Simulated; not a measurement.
Isomers of C4H7F, relaxed with PBE0-D4/def2-TZVP; electronic energies, one conformer each and not always the lowest. Functionals use def2-TZVPP; CBS adds triple-zeta CCSD(T) − MP2 to the MP2 limit of def2-TZVPP and def2-QZVPP.

(1) Order them by energy at frozen-core CCSD(T)/CBS, lowest first. (An estimate is asked.)
A. `FCC1CC1`
B. `C/C=C/CF`
C. `C/C=C(/C)F`
D. `CC1(F)CC1`
E. `C=CC(C)F`
F. `CC(C)=CF`
G. `FC1CCC1`
H. `C=C(C)CF`

(2) How do ωB97M-V, PBE0-D4, PBE-D4, r2SCAN-D4 place them (kcal/mol, against `C/C=C(/C)F`)? (An estimate is asked.)

Answers

(1) C (0.0 kcal/mol), F (2.7 kcal/mol), E (3.9 kcal/mol), H (5.0 kcal/mol), B (6.1 kcal/mol), G (7.3 kcal/mol), D (10.4 kcal/mol), A (12.3 kcal/mol).

(2) Computed: 
| isomer | ωB97M-V | PBE0-D4 | PBE-D4 | r2SCAN-D4 |
| --- | --- | --- | --- | --- |
| `C=CC(C)F` | 4.9 | 6.2 | 6.8 | 6.2 |
| `CC(C)=CF` | 3.1 | 3.0 | 2.9 | 3.3 |
| `FC1CCC1` | 6.8 | 5.8 | 8.1 | 9.1 |
| `C/C=C/CF` | 6.8 | 7.2 | 7.6 | 7.7 |
| `FCC1CC1` | 11.7 | 10.5 | 12.5 | 12.7 |
| `C=C(C)CF` | 5.8 | 6.5 | 7.0 | 6.8 |
| `CC1(F)CC1` | 9.0 | 8.0 | 9.9 | 9.7 |

Wall times of runs on species here (12 atoms): PBE-D4/def2-TZVPP single point (8 runs), 0.95 to 2.6 s each; PBE0-D4/def2-TZVP vibrational analysis (7 runs), 63 s to 2.3 min each. They ran on 4 threads of various AMD EPYC, Arm Neoverse and Intel Xeon processors (where recorded). Some hosts were shared with other jobs. The program was a development build.
